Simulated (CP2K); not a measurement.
# C2F2 (SMILES FC#CF), step by step

We compute energy and gradient (singlet C2F2, r2SCAN/DZVP-MOLOPT-SCAN-GTH), then energy and forces (doublet [C2F2]+, U-r2SCAN/DZVP-MOLOPT-SCAN-GTH), then energy and forces (singlet C2F2, r2SCAN/DZVP-MOLOPT-SCAN-GTH), then energy and gradient (doublet [C2F2]+, U-r2SCAN/DZVP-MOLOPT-SCAN-GTH), then energy and gradient (singlet C2F2, r2SCAN/DZVP-MOLOPT-SCAN-GTH), then energy and gradient (doublet [C2F2]+, U-r2SCAN/DZVP-MOLOPT-SCAN-GTH) of C2F2. The setting varied is the overall precision threshold. 

The calculation is run with CP2K 2026.2.

6 further runs of the same task are left out: 6 set aside as unsound or not needed.

## (1) The system as given

The species is C2F2 (4 atoms), meant as a singlet with charge 0. As SMILES, `FC#CF`. Geometry: relaxed at PBE0-D4/def2-TZVP.

Bond lengths: F1–C2 1.277 Å, C2–C3 1.184 Å, C3–F4 1.277 Å. Angles: F1–C2–C3 180.0°, C2–C3–F4 180.0°.

## (2) Energy and gradient at r2SCAN/DZVP-MOLOPT-SCAN-GTH (core potential) (run 1)

gas.inp

```
&global
   project_name gas
   run_type ENERGY_FORCE
   print_level MEDIUM
&end
&force_eval
   method QS
   &dft
      basis_set_file_name BASIS_MOLOPT_UZH
      potential_file_name POTENTIAL_UZH
      charge 0
      multiplicity 1
      &qs
         method GPW
         eps_default 1.0E-10
      &end
      &mgrid
         cutoff 500
         rel_cutoff 50
         ngrids 4
      &end
      &poisson
         periodic NONE
         poisson_solver MULTIPOLE
      &end
      &scf
         scf_guess ATOMIC
         eps_scf 1.0E-06
         max_scf 150
         added_mos 5
         &diagonalization
            algorithm STANDARD
         &end
         &mixing
            method PULAY_MIXING
            alpha 0.4
            nbuffer 8
         &end
      &end
      &xc
         &xc_functional
            &mgga_x_r2scan
            &end
            &mgga_c_r2scan
            &end
         &end
      &end
      &print
         &moments
            periodic F
            reference COM
            max_moment 1
         &end
         &mo ON
            energies T
            occupation_numbers T
            ndigits 6
            &each
               qs_scf 0
            &end
            add_last NUMERIC
         &end
         &hirshfeld OFF
         &end
      &end
   &end
   &subsys
      &cell
         abc [angstrom] 7.3 7.3 10.7
         periodic NONE
      &end
      &coord
         F     -0.136400     0.128000     1.852800
         C     -0.033700     0.030200     0.583200
         C      0.061400    -0.060400    -0.593400
         F      0.164100    -0.158200    -1.863000
      &end
      &topology
         &center_coordinates
         &end
      &end
      &kind F
         basis_set DZVP-MOLOPT-SCAN-GTH-q7
         potential GTH-SCAN-q7
      &end
      &kind C
         basis_set DZVP-MOLOPT-SCAN-GTH-q4
         potential GTH-SCAN-q4
      &end
   &end
   &print
      &forces ON
      &end
   &end
&end
```

Run with:

```
$ OMP_NUM_THREADS=2 cp2k.psmp gas.inp > gas.out
```

Log:

```text
CP2K| version string:                                       CP2K version 2026.2
[...]
 GLOBAL| Method name                                                        CP2K
[...]
 GLOBAL| Run type                                                   ENERGY_FORCE
[...]
 DFT| Spin restricted Kohn-Sham (RKS) calculation                            RKS
 DFT| Multiplicity                                                             1
[...]
 DFT| Charge                                                                   0
[...]
 FUNCTIONAL| MGGA_X_R2SCAN:
[...]
 FUNCTIONAL| MGGA_C_R2SCAN:
[...]
 QS| Method:                                                                 GPW
[...]
 QS| Density cutoff [a.u.]:                                                250.0
[...]
 QS| Relative density cutoff [a.u.]:                                        25.0
[...]
                             - Atoms:                                          4
[...]
                             - Spherical basis functions:                     52
[...]
 Number of electrons:                                                         22
[...]
     1 NoMix/Diag. 0.40E+00    0.7     0.68242088       -59.6263928764 -5.96E+01
[...]
    13 Pulay/Diag. 0.40E+00    0.9     0.00000093       -59.6038974259 -5.75E-06
  *** SCF run converged in    13 steps ***
[...]
  Overlap energy of the core charge distribution:               0.00001673300056
  Self energy of the core charge distribution:               -156.44756667233042
  Core Hamiltonian energy:                                     44.51690333496943
  Hartree energy:                                              65.00942913632709
  Exchange-correlation energy:                                -12.68267995785615
  Total energy:                                               -59.60389742588949
[...]
                     Mulliken Population Analysis
 #  Atom  Element  Kind  Atomic population                           Net charge
       1     F        1          7.143425                             -0.143425
       2     C        2          3.856575                              0.143425
       3     C        2          3.856575                              0.143425
       4     F        1          7.143425                             -0.143425
 # Total charge                             22.000000                 -0.000000
[...]
  Dipole moment [Debye]
    X=  0.4113525E-09 Y= -0.4767626E-09 Z= -0.5569077E-08  Total=      0.0000000
  Decoupling Energy:                                              -0.0000161163
 ENERGY| Total FORCE_EVAL ( QS ) energy [hartree]            -59.603899929488101
 FORCES| Atomic forces [hartree/bohr]
 FORCES|   Atom     x               y               z               |f|
 FORCES|      1  6.18666924E-03  5.57876731E-03  1.24702033E-02   1.49967827E-02
 FORCES|      2 -2.55404275E-05  3.47018280E-05  7.09311951E-04   7.10619430E-04
 FORCES|      3  2.55404482E-05 -3.47018584E-05 -7.09312312E-04   7.10619793E-04
 FORCES|      4 -6.18666927E-03 -5.57876728E-03 -1.24702029E-02   1.49967824E-02
 FORCES| Sum    -8.86536157E-12 -5.93605547E-12 -1.54903937E-11
 FORCES| Total atomic force                                       1.88091384E-11
[...]
```

Wall time 13 s (2 threads of Arm Neoverse V2, shared host); peak memory 1.1 GiB.

## (3) The doublet cation: energy and gradient at U-r2SCAN/DZVP-MOLOPT-SCAN-GTH (core potential) (run 2)

mol.inp

```
&GLOBAL
  PROJECT_NAME mol
  RUN_TYPE ENERGY_FORCE
  PRINT_LEVEL MEDIUM
&END
&FORCE_EVAL
  METHOD QS
  &DFT
    BASIS_SET_FILE_NAME BASIS_MOLOPT_UZH
    POTENTIAL_FILE_NAME POTENTIAL_UZH
    CHARGE 1
    MULTIPLICITY 2
    SPIN_POLARIZED T
    ! Quickstep
    &QS
      METHOD GPW
      EPS_DEFAULT 1.0E-10
    &END
    &MGRID
      CUTOFF 500
      REL_CUTOFF 50
      NGRIDS 4
    &END
    &POISSON
      PERIODIC NONE
      POISSON_SOLVER MULTIPOLE
    &END
    &SCF
      SCF_GUESS ATOMIC
      EPS_SCF 1.0E-06
      MAX_SCF 40
      &OT ON
        MINIMIZER DIIS
        PRECONDITIONER FULL_ALL
      &END
      &OUTER_SCF
        EPS_SCF 1.0E-06
        MAX_SCF 8
      &END
    &END
    &XC
      &XC_FUNCTIONAL
        &MGGA_X_R2SCAN
        &END
        &MGGA_C_R2SCAN
        &END
      &END
    &END
    &PRINT
      &MOMENTS
        PERIODIC F
        REFERENCE COM
        MAX_MOMENT 1
      &END
      &MO_CUBES
        NLUMO 3
        NHOMO -1
        WRITE_CUBE F
      &END
      &HIRSHFELD OFF
      &END
    &END
  &END
  &SUBSYS
    &CELL
      ABC [angstrom] 7.3 7.3 10.7
      PERIODIC NONE
    &END
    &COORD
      F     -0.136400     0.128000     1.852800
      C     -0.033700     0.030200     0.583200
      C      0.061400    -0.060400    -0.593400
      F      0.164100    -0.158200    -1.863000
    &END
    &TOPOLOGY
      &CENTER_COORDINATES
      &END
    &END
    &KIND F
      BASIS_SET DZVP-MOLOPT-SCAN-GTH-q7
      POTENTIAL GTH-SCAN-q7
    &END
    &KIND C
      BASIS_SET DZVP-MOLOPT-SCAN-GTH-q4
      POTENTIAL GTH-SCAN-q4
    &END
  &END
  ! extra output
  &PRINT
    &FORCES ON
    &END
  &END
&END
```

Run with:

```
$ OMP_NUM_THREADS=2 cp2k.psmp -i mol.inp > mol.out 2>&1
```

Log (excerpt; [...] marks lines left out):

```text
CP2K| version string:                                       CP2K version 2026.2
[...]
 GLOBAL| Method name                                                        CP2K
[...]
 GLOBAL| Run type                                                   ENERGY_FORCE
[...]
 DFT| Spin unrestricted (spin-polarized) Kohn-Sham calculation               UKS
 DFT| Multiplicity                                                             2
[...]
 DFT| Charge                                                                   1
[...]
 FUNCTIONAL| MGGA_X_R2SCAN:
[...]
 FUNCTIONAL| MGGA_C_R2SCAN:
[...]
 QS| Method:                                                                 GPW
[...]
 QS| Density cutoff [a.u.]:                                                250.0
[...]
 QS| Relative density cutoff [a.u.]:                                        25.0
[...]
                             - Atoms:                                          4
[...]
                             - Spherical basis functions:                     52
[...]
 Number of electrons:                                                         11
[...]
     1 OT DIIS     0.15E+00    1.3     0.13373022       -56.5455219449 -5.65E+01
[...]
    38 OT DIIS     0.15E+00    1.5     0.00000097       -59.2036296709 -3.10E-09
  *** SCF run converged in    38 steps ***
[...]
  Overlap energy of the core charge distribution:               0.00001673300056
  Self energy of the core charge distribution:               -156.44756667233042
  Core Hamiltonian energy:                                     43.85138422543738
  Hartree energy:                                              65.68213984593871
  Exchange-correlation energy:                                -12.28960380290541
  Total energy:                                               -59.20362967085917
[...]
                     Mulliken Population Analysis
 #  Atom  Element  Kind  Atomic population (alpha,beta) Net charge  Spin moment
       1     F        1         3.525210     3.435435     0.039356     0.089775
       2     C        2         1.974776     1.564580     0.460644     0.410197
       3     C        2         1.974808     1.564547     0.460645     0.410261
       4     F        1         3.525206     3.435439     0.039355     0.089767
[...]
 HOMO - LUMO gap [eV] :    1.282675
[...]
 ENERGY| Total FORCE_EVAL ( QS ) energy [hartree]            -59.203629671730056
[...]
```

It took 62 s on 2 threads of Arm Neoverse V2, shared host; peak memory 0.91 GiB.

## (4) Energy and forces at r2SCAN/DZVP-MOLOPT-SCAN-GTH (core potential) (run 3)

job.inp

```
&FORCE_EVAL
  METHOD Quickstep
  &DFT
    BASIS_SET_FILE_NAME BASIS_MOLOPT_UZH
    POTENTIAL_FILE_NAME POTENTIAL_UZH
    CHARGE 0
    MULTIPLICITY 1
    ! Quickstep
    &QS
      METHOD GPW
      EPS_DEFAULT 1.0E-12
    &END QS
    ! real-space grids
    &MGRID
      CUTOFF 500
      REL_CUTOFF 50
      NGRIDS 4
    &END MGRID
    &POISSON
      PERIODIC NONE
      POISSON_SOLVER MULTIPOLE
    &END POISSON
    &SCF
      SCF_GUESS ATOMIC
      EPS_SCF 1.0E-06
      MAX_SCF 150
      ADDED_MOS 5
      &DIAGONALIZATION
        ALGORITHM STANDARD
      &END DIAGONALIZATION
      &MIXING
        METHOD PULAY_MIXING
        ALPHA 0.4
        NBUFFER 8
      &END MIXING
    &END SCF
    ! exchange and correlation
    &XC
      &XC_FUNCTIONAL
        &MGGA_X_R2SCAN
        &END MGGA_X_R2SCAN
        &MGGA_C_R2SCAN
        &END MGGA_C_R2SCAN
      &END XC_FUNCTIONAL
    &END XC
    &PRINT
      &MOMENTS
        PERIODIC F
        REFERENCE COM
        MAX_MOMENT 1
      &END MOMENTS
      &MO ON
        ENERGIES T
        OCCUPATION_NUMBERS T
        NDIGITS 6
        &EACH
          QS_SCF 0
        &END EACH
        ADD_LAST NUMERIC
      &END MO
      &HIRSHFELD OFF
      &END HIRSHFELD
    &END PRINT
  &END DFT
  &SUBSYS
    ! vacuum box
    &CELL
      ABC [angstrom] 7.3 7.3 10.7
      PERIODIC NONE
    &END CELL
    &COORD
      F     -0.136400     0.128000     1.852800
      C     -0.033700     0.030200     0.583200
      C      0.061400    -0.060400    -0.593400
      F      0.164100    -0.158200    -1.863000
    &END COORD
    &TOPOLOGY
      &CENTER_COORDINATES
      &END CENTER_COORDINATES
    &END TOPOLOGY
    &KIND F
      BASIS_SET DZVP-MOLOPT-SCAN-GTH-q7
      POTENTIAL GTH-SCAN-q7
    &END KIND
    &KIND C
      BASIS_SET DZVP-MOLOPT-SCAN-GTH-q4
      POTENTIAL GTH-SCAN-q4
    &END KIND
  &END SUBSYS
  &PRINT
    &FORCES ON
    &END FORCES
  &END PRINT
&END FORCE_EVAL

&GLOBAL
  PROJECT job
  RUN_TYPE ENERGY_FORCE
  PRINT_LEVEL MEDIUM
&END GLOBAL
```

Run with:

```
$ OMP_NUM_THREADS=2 cp2k.psmp job.inp > job.out
```

Log (excerpt; [...] marks lines left out):

```text
CP2K| version string:                                       CP2K version 2026.2
[...]
 GLOBAL| Method name                                                        CP2K
[...]
 GLOBAL| Run type                                                   ENERGY_FORCE
[...]
 DFT| Spin restricted Kohn-Sham (RKS) calculation                            RKS
 DFT| Multiplicity                                                             1
[...]
 DFT| Charge                                                                   0
[...]
 FUNCTIONAL| MGGA_X_R2SCAN:
[...]
 FUNCTIONAL| MGGA_C_R2SCAN:
[...]
 QS| Method:                                                                 GPW
[...]
 QS| Density cutoff [a.u.]:                                                250.0
[...]
 QS| Relative density cutoff [a.u.]:                                        25.0
[...]
                             - Atoms:                                          4
[...]
                             - Spherical basis functions:                     52
[...]
 Number of electrons:                                                         22
[...]
     1 NoMix/Diag. 0.40E+00    0.7     0.68242088       -59.6263928752 -5.96E+01
[...]
    13 Pulay/Diag. 0.40E+00    0.9     0.00000093       -59.6038974248 -5.75E-06
  *** SCF run converged in    13 steps ***
[...]
  Overlap energy of the core charge distribution:               0.00001673300056
  Self energy of the core charge distribution:               -156.44756667233042
  Core Hamiltonian energy:                                     44.51690333445360
  Hartree energy:                                              65.00942913697465
  Exchange-correlation energy:                                -12.68267995687046
  Total energy:                                               -59.60389742477207
[...]
                     Mulliken Population Analysis
 #  Atom  Element  Kind  Atomic population                           Net charge
       1     F        1          7.143425                             -0.143425
       2     C        2          3.856575                              0.143425
       3     C        2          3.856575                              0.143425
       4     F        1          7.143425                             -0.143425
[...]
 ENERGY| Total FORCE_EVAL ( QS ) energy [hartree]            -59.603899928361152
[...]
```

It took 13 s on 2 threads of Arm Neoverse V2, shared host; peak memory 1.1 GiB.

Runs 4 to 5 aren't shown in full; the table further down has their settings and results.

## (5) The doublet cation: energy and forces at U-r2SCAN/DZVP-MOLOPT-SCAN-GTH (core potential) (run 6)

calc.inp

```
&FORCE_EVAL
    METHOD QS
    &DFT
        BASIS_SET_FILE_NAME BASIS_MOLOPT_UZH
        POTENTIAL_FILE_NAME POTENTIAL_UZH
        CHARGE 1
        MULTIPLICITY 2
        SPIN_POLARIZED T
        ! Quickstep
        &QS
            METHOD GPW
            EPS_DEFAULT 1.0E-14
        &END QS
        ! plane-wave cutoff in Ry
        &MGRID
            CUTOFF 500
            REL_CUTOFF 50
            NGRIDS 4
        &END MGRID
        &POISSON
            PERIODIC NONE
            POISSON_SOLVER MULTIPOLE
        &END POISSON
        &SCF
            SCF_GUESS ATOMIC
            EPS_SCF 1.0E-06
            MAX_SCF 40
            &OT
                MINIMIZER DIIS
                PRECONDITIONER FULL_ALL
            &END OT
            &OUTER_SCF
                EPS_SCF 1.0E-06
                MAX_SCF 8
            &END OUTER_SCF
        &END SCF
        &XC
            &XC_FUNCTIONAL
                &MGGA_X_R2SCAN
                &END MGGA_X_R2SCAN
                &MGGA_C_R2SCAN
                &END MGGA_C_R2SCAN
            &END XC_FUNCTIONAL
        &END XC
        &PRINT
            &MOMENTS
                PERIODIC F
                REFERENCE COM
                MAX_MOMENT 1
            &END MOMENTS
            &MO_CUBES
                NLUMO 3
                NHOMO -1
                WRITE_CUBE F
            &END MO_CUBES
            &HIRSHFELD OFF
            &END HIRSHFELD
        &END PRINT
    &END DFT
    ! atoms, cell and kinds
    &SUBSYS
        ! vacuum box
        &CELL
            ABC 7.3 7.3 10.7
            PERIODIC NONE
        &END CELL
        &COORD
            F     -0.136400     0.128000     1.852800
            C     -0.033700     0.030200     0.583200
            C      0.061400    -0.060400    -0.593400
            F      0.164100    -0.158200    -1.863000
        &END COORD
        &TOPOLOGY
            &CENTER_COORDINATES
            &END CENTER_COORDINATES
        &END TOPOLOGY
        &KIND F
            BASIS_SET DZVP-MOLOPT-SCAN-GTH-q7
            POTENTIAL GTH-SCAN-q7
        &END KIND
        &KIND C
            BASIS_SET DZVP-MOLOPT-SCAN-GTH-q4
            POTENTIAL GTH-SCAN-q4
        &END KIND
    &END SUBSYS
    ! extra output
    &PRINT
        &FORCES ON
        &END FORCES
    &END PRINT
&END FORCE_EVAL
&GLOBAL
    PROJECT calc
    RUN_TYPE ENERGY_FORCE
    PRINT_LEVEL MEDIUM
&END GLOBAL
```

Run with:

```
$ OMP_NUM_THREADS=2 cp2k.psmp calc.inp > calc.out
```

Log (excerpt; [...] marks lines left out):

```text
CP2K| version string:                                       CP2K version 2026.2
[...]
 GLOBAL| Method name                                                        CP2K
[...]
 GLOBAL| Run type                                                   ENERGY_FORCE
[...]
 DFT| Spin unrestricted (spin-polarized) Kohn-Sham calculation               UKS
 DFT| Multiplicity                                                             2
[...]
 DFT| Charge                                                                   1
[...]
 FUNCTIONAL| MGGA_X_R2SCAN:
[...]
 FUNCTIONAL| MGGA_C_R2SCAN:
[...]
 QS| Method:                                                                 GPW
[...]
 QS| Density cutoff [a.u.]:                                                250.0
[...]
 QS| Relative density cutoff [a.u.]:                                        25.0
[...]
                             - Atoms:                                          4
[...]
                             - Spherical basis functions:                     52
[...]
 Number of electrons:                                                         11
[...]
     1 OT DIIS     0.15E+00    1.3     0.13373022       -56.5455219055 -5.65E+01
[...]
    38 OT DIIS     0.15E+00    1.5     0.00000097       -59.2036296386 -3.10E-09
  *** SCF run converged in    38 steps ***
[...]
  Overlap energy of the core charge distribution:               0.00001673300056
  Self energy of the core charge distribution:               -156.44756667233042
  Core Hamiltonian energy:                                     43.85138420346338
  Hartree energy:                                              65.68213989377560
  Exchange-correlation energy:                                -12.28960379654420
  Total energy:                                               -59.20362963863509
[...]
                     Mulliken Population Analysis
 #  Atom  Element  Kind  Atomic population (alpha,beta) Net charge  Spin moment
       1     F        1         3.525210     3.435435     0.039356     0.089775
       2     C        2         1.974776     1.564580     0.460644     0.410197
       3     C        2         1.974808     1.564547     0.460645     0.410261
       4     F        1         3.525206     3.435439     0.039355     0.089767
[...]
 HOMO - LUMO gap [eV] :    1.282675
[...]
 ENERGY| Total FORCE_EVAL ( QS ) energy [hartree]            -59.203629639505067
[...]
```

It took 62 s on 2 threads of Arm Neoverse V2, shared host; peak memory 0.91 GiB.

## (6) The series

```
run                                           level  overall precision threshold  iteration cap  partner  energy (Eh)  HOMO energy (eV)  LUMO energy (eV)  largest force (eV/Å)  wall time
  1    r2SCAN/DZVP-MOLOPT-SCAN-GTH (core potential)                        1e-10            150     base   -59.603900             -7.02              0.09                 0.771       13 s
  2  U-r2SCAN/DZVP-MOLOPT-SCAN-GTH (core potential)                        1e-10             40   cation   -59.203630            -15.86            -14.58                 7.899       62 s
  3    r2SCAN/DZVP-MOLOPT-SCAN-GTH (core potential)                        1e-12            150     base   -59.603900             -7.02              0.09                 0.771       13 s
  4  U-r2SCAN/DZVP-MOLOPT-SCAN-GTH (core potential)                        1e-12             40   cation   -59.203630            -15.86            -14.58                 7.899       62 s
  5    r2SCAN/DZVP-MOLOPT-SCAN-GTH (core potential)                        1e-14            150     base   -59.603900             -7.02              0.09                 0.771       13 s
  6  U-r2SCAN/DZVP-MOLOPT-SCAN-GTH (core potential)                        1e-14             40   cation   -59.203630            -15.86            -14.58                 7.898       62 s
```

## (7) Results

```
                                                 quantity         value
                      doublet cation, run 6: total energy  -59.20363 Eh
doublet cation, run 6: HOMO energy (highest over α and β)     -15.86 eV
 doublet cation, run 6: LUMO energy (lowest over α and β)     -14.58 eV
                              doublet cation, run 6: ⟨S²⟩         0.754
          doublet cation, run 6: largest force on an atom    7.898 eV/Å
       vertical ionisation energy (to the doublet cation)     10.892 eV
```

What this shows: The vertical ionisation energy comes to 10.89 eV (251 kcal/mol). The negative HOMO energy of the first species, 7.02 eV, lies 3.88 eV below that difference. All runs together took 3.7 min, the longest 62 s.
